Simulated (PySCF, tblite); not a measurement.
Isomers of C4H7N2 (doublet state), one GFN2-xTB conformer each. Single-point energies are computed at B3LYP/pcH-1 (PySCF, gas phase, no added dispersion term), electronic only. GFN2-xTB treats the open shell by occupation alone, and not every SCF solution was tested for stability.

**Question.** Rank them by B3LYP/pcH-1 energy, lowest first (kcal/mol).
A. `[N:1]#[C:2][CH2:3][CH2:4][CH2:5][NH:6]` (doublet state) with C2–C3–C4–C5 -63°, C3–C4–C5–N6 176°, C4–C5–N6–H -15°
B. `[H]/[N:6]=[C:4](\[CH:3]=[N:2]\[CH2:1])[CH3:5]` (doublet state) with H–C1–N2–C3 -167° and 17°, N2–C3–C4–C5 179°
C. `[H]/[N:3]=[C:2]([CH2:1])\[CH:4]=[N:5]\[CH3:6]` (doublet state) with H–C1–C2–N3 0° and 180°, C1–C2–C4–N5 180°

**Answer.** B (0.0), C (3.9), A (4.6).

Neighbours under 5.0 kcal/mol apart ([H]/N=C(C)\C=N\[CH2] and [H]/N=C([CH2])\C=N\C; [H]/N=C([CH2])\C=N\C and N#CCCC[NH]) can change places with a better method, another conformer or zero-point energy. GFN2-xTB itself gives, in the same order: 0.0, 14.1, 21.2. Both levels put the same isomer lowest; measured from each level's own lowest isomer, the values differ by up to 16.6 kcal/mol (N#CCCC[NH]: 21.2 against 4.6).

**Question.** What happens when harmonic zero-point energies from GFN2-xTB frequencies are added?

**Answer.** 
```
              SMILES  ZPE (kcal/mol)  electronic (kcal/mol)  with ZPE (kcal/mol)
[H]/N=C(C)\C=N\[CH2]            64.0                    0.0                  0.0
[H]/N=C([CH2])\C=N\C            63.6                    3.9                  3.6
          N#CCCC[NH]            64.5                    4.6                  5.1
```

The zero-point energies span 0.9 kcal/mol. The order is unchanged.

Wall-clock times with 13 atoms in the input: PySCF (3 runs), 32 to 57 s each. They ran on one thread of Arm Neoverse N1 or Arm Neoverse V2. The hosts were shared with other jobs.
